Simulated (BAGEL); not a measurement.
# C4H6S (SMILES C1=CCSC1) at HF/3-21G (density fitting with cc-pvqz-jkfit)

What is the vertical ionisation energy of C4H6S at HF/3-21G (density fitting with cc-pvqz-jkfit)? 

The results are computed with BAGEL 1.2.2.

2 further runs of the same task are left out: 2 set aside as unsound or not needed. Runs told in other sessions of the task aren't counted.

### Step 1. The molecule

The species is C4H6S (11 atoms), meant as a singlet with charge 0. SMILES: `C1=CCSC1`. Geometry: relaxed at PBE0-D4/def2-TZVP. This is one conformer, not always the lowest.

Bond lengths: C1–C2 1.324 Å, C2–C3 1.492 Å, C3–S4 1.820 Å, C1–C5 1.492 Å, S4–C5 1.820 Å, C1–H6 1.085 Å, C2–H7 1.085 Å, C3–H8 1.094 Å, C3–H9 1.094 Å, C5–H10 1.094 Å, C5–H11 1.094 Å. Some angles: C1–C2–C3 117.0°, C2–C1–C5 117.0°, C2–C3–S4 105.6°, C3–S4–C5 94.7°, C1–C5–S4 105.6°, C1–C2–H7 123.1°, C3–C2–H7 119.9°, C2–C1–H6 123.1°, C5–C1–H6 119.9°, C2–C3–H8 111.7°.

### Step 2. The energy at HF/3-21G (density fitting with cc-pvqz-jkfit)

Contents of input.json:

```json
{ "bagel" : [

{
  "title" : "molecule",
  "basis" : "3-21g",
  "df_basis" : "cc-pvqz-jkfit",
  "angstrom" : true,
  "geometry" : [
    { "atom" : "C", "xyz" : [       0.296770,       1.008890,      -0.199060 ] },
    { "atom" : "C", "xyz" : [       0.410020,       0.329960,       0.931960 ] },
    { "atom" : "C", "xyz" : [      -0.090630,      -1.075180,       0.931040 ] },
    { "atom" : "S", "xyz" : [      -0.722310,      -1.370020,      -0.750060 ] },
    { "atom" : "C", "xyz" : [      -0.319610,       0.297940,      -1.356520 ] },
    { "atom" : "H", "xyz" : [       0.627710,       2.036170,      -0.309910 ] },
    { "atom" : "H", "xyz" : [       0.842390,       0.748930,       1.834540 ] },
    { "atom" : "H", "xyz" : [       0.705260,      -1.789120,       1.163490 ] },
    { "atom" : "H", "xyz" : [      -0.890310,      -1.220880,       1.663500 ] },
    { "atom" : "H", "xyz" : [       0.368070,       0.232880,      -2.205080 ] },
    { "atom" : "H", "xyz" : [      -1.227380,       0.800440,      -1.703890 ] }
  ]
},

{ "title" : "hf", "charge" : 0 },

{ "title" : "print", "file" : "orbitals.molden", "orbitals" : true }

]}
```

Launch:

```sh
$ BAGEL_NUM_THREADS=1 BAGEL input.json > input.out
```

What it wrote:

```text
* using 1 threads per process

  ===============================================================
  ===============================================================

  *** Geometry ***

  { "atom" : "C", "xyz" : [      0.560814,      1.906526,     -0.376169 ] },
  { "atom" : "C", "xyz" : [      0.774826,      0.623534,      1.761149 ] },
  { "atom" : "C", "xyz" : [     -0.171266,     -2.031796,      1.759411 ] },
  { "atom" : "S", "xyz" : [     -1.364968,     -2.588963,     -1.417408 ] },
  { "atom" : "C", "xyz" : [     -0.603975,      0.563025,     -2.563451 ] },
  { "atom" : "H", "xyz" : [      1.186200,      3.847804,     -0.585645 ] },
  { "atom" : "H", "xyz" : [      1.591886,      1.415273,      3.466778 ] },
  { "atom" : "H", "xyz" : [      1.332748,     -3.380947,      2.198677 ] },
  { "atom" : "H", "xyz" : [     -1.682442,     -2.307129,      3.143559 ] },
  { "atom" : "H", "xyz" : [      0.695551,      0.440079,     -4.166997 ] },
  { "atom" : "H", "xyz" : [     -2.319412,      1.512612,     -3.219885 ] },

  Number of auxiliary basis functions:      878

  Since a DF basis is specified, we compute 2- and 3-index integrals:
    o Being stored without compression. Storage requirement is 0.026 GB

  Number of basis functions:       61
  Number of electrons      :       46

    * METHOD: MOLECULE                             0.94

  *** RHF ***

  === Nuclear Repulsion ===
   217.1329679672

      * DIIS with orbital gradients will be used.

  === RHF iteration (3-21g) ===
      0       -549.57743656          0.01260095           0.15
      1       -549.63659900          0.00291648           0.15
      2       -549.64071472          0.00104661           0.15
      3       -549.64115340          0.00010590           0.14
      4       -549.64116295          0.00002519           0.15
      5       -549.64116353          0.00000674           0.14
      6       -549.64116357          0.00000195           0.15
      7       -549.64116357          0.00000061           0.15
      8       -549.64116357          0.00000007           0.15
      9       -549.64116357          0.00000002           0.15
     10       -549.64116357          0.00000000           0.15
    * SCF iteration converged.

    * Permanent dipole moment:
           (   -0.383097,    -0.726939,    -0.398008) a.u.

    * METHOD: HF                                   1.90

    * METHOD: PRINT                                0.01

  ===============================================================
```

It took 3 s on 1 thread of Arm Neoverse V1, shared host; peak memory 0.14 GiB.

### Step 3. The doublet cation, same level

Contents of hf.json:

```json
{ "bagel" : [

{
  "title" : "molecule",
  "basis" : "3-21g",
  "df_basis" : "cc-pvqz-jkfit",
  "angstrom" : "true",
  "geometry" : [
    { "atom" : "C", "xyz" : [       0.296770,       1.008890,      -0.199060 ] },
    { "atom" : "C", "xyz" : [       0.410020,       0.329960,       0.931960 ] },
    { "atom" : "C", "xyz" : [      -0.090630,      -1.075180,       0.931040 ] },
    { "atom" : "S", "xyz" : [      -0.722310,      -1.370020,      -0.750060 ] },
    { "atom" : "C", "xyz" : [      -0.319610,       0.297940,      -1.356520 ] },
    { "atom" : "H", "xyz" : [       0.627710,       2.036170,      -0.309910 ] },
    { "atom" : "H", "xyz" : [       0.842390,       0.748930,       1.834540 ] },
    { "atom" : "H", "xyz" : [       0.705260,      -1.789120,       1.163490 ] },
    { "atom" : "H", "xyz" : [      -0.890310,      -1.220880,       1.663500 ] },
    { "atom" : "H", "xyz" : [       0.368070,       0.232880,      -2.205080 ] },
    { "atom" : "H", "xyz" : [      -1.227380,       0.800440,      -1.703890 ] }
  ]
},

{ "title" : "uhf", "charge" : 1, "nopen" : 1 },

{ "title" : "print", "file" : "orbitals.molden", "orbitals" : "true" }

]}
```

Launch:

```sh
$ BAGEL_NUM_THREADS=1 BAGEL hf.json > hf.out
```

What it wrote:

```text
* using 1 threads per process

  ===============================================================
  ===============================================================

  *** Geometry ***

  { "atom" : "C", "xyz" : [      0.560814,      1.906526,     -0.376169 ] },
  { "atom" : "C", "xyz" : [      0.774826,      0.623534,      1.761149 ] },
  { "atom" : "C", "xyz" : [     -0.171266,     -2.031796,      1.759411 ] },
  { "atom" : "S", "xyz" : [     -1.364968,     -2.588963,     -1.417408 ] },
  { "atom" : "C", "xyz" : [     -0.603975,      0.563025,     -2.563451 ] },
  { "atom" : "H", "xyz" : [      1.186200,      3.847804,     -0.585645 ] },
  { "atom" : "H", "xyz" : [      1.591886,      1.415273,      3.466778 ] },
  { "atom" : "H", "xyz" : [      1.332748,     -3.380947,      2.198677 ] },
  { "atom" : "H", "xyz" : [     -1.682442,     -2.307129,      3.143559 ] },
  { "atom" : "H", "xyz" : [      0.695551,      0.440079,     -4.166997 ] },
  { "atom" : "H", "xyz" : [     -2.319412,      1.512612,     -3.219885 ] },

  Number of auxiliary basis functions:      878

  Since a DF basis is specified, we compute 2- and 3-index integrals:
    o Being stored without compression. Storage requirement is 0.026 GB

  Number of basis functions:       61
  Number of electrons      :       46

    * METHOD: MOLECULE                             0.94

  *** Open-shell HF ***

  === Nuclear Repulsion ===
   217.1329679672

      * DIIS with orbital gradients will be used.

  === UHF iteration (3-21g) ===
      0       -549.26161295          0.02514468           0.30
      1       -549.33728185          0.00723346           0.31
      2       -549.34814082          0.00391719           0.30
      3       -549.35201927          0.00184099           0.30
      4       -549.35542645          0.00111063           0.30
      5       -549.35709723          0.00033894           0.30
      6       -549.35717499          0.00008515           0.29
      7       -549.35718192          0.00002289           0.29
      8       -549.35718460          0.00000875           0.29
      9       -549.35718543          0.00000250           0.30
     10       -549.35718564          0.00000133           0.30
     11       -549.35718572          0.00000055           0.30
     12       -549.35718574          0.00000019           0.30
     13       -549.35718574          0.00000006           0.30
     14       -549.35718574          0.00000004           0.30
     15       -549.35718574          0.00000002           0.30
     16       -549.35718574          0.00000001           0.30
    * SCF iteration converged.

    * S^2 (UHF) is 0.7599

    * Permanent dipole moment:
           (    0.075753,     0.142924,     0.078203) a.u.

    * METHOD: UHF                                  5.40

    * METHOD: PRINT                                0.01

  ===============================================================
```

Run time: 6.6 s. Hardware: 1 thread of Arm Neoverse V1, shared host; peak memory 0.14 GiB.

### Step 4. Results

At HF/3-21G (density fitting with cc-pvqz-jkfit):

```
                                          quantity          value
                       singlet C4H6S: total energy  -549.64116 Eh
                      singlet C4H6S: dipole moment         2.32 D
                        singlet C4H6S: HOMO energy       -8.97 eV
                        singlet C4H6S: LUMO energy        4.75 eV
                      singlet C4H6S: HOMO–LUMO gap       13.72 eV
                      doublet cation: total energy  -549.35719 Eh
                              doublet cation: ⟨S²⟩          0.760
vertical ionisation energy (to the doublet cation)       7.727 eV
```

What this shows: The vertical ionisation energy comes to 7.73 eV (746 kJ/mol). −ε(HOMO) before ionisation, 8.97 eV, is 1.24 eV above this ionisation energy.
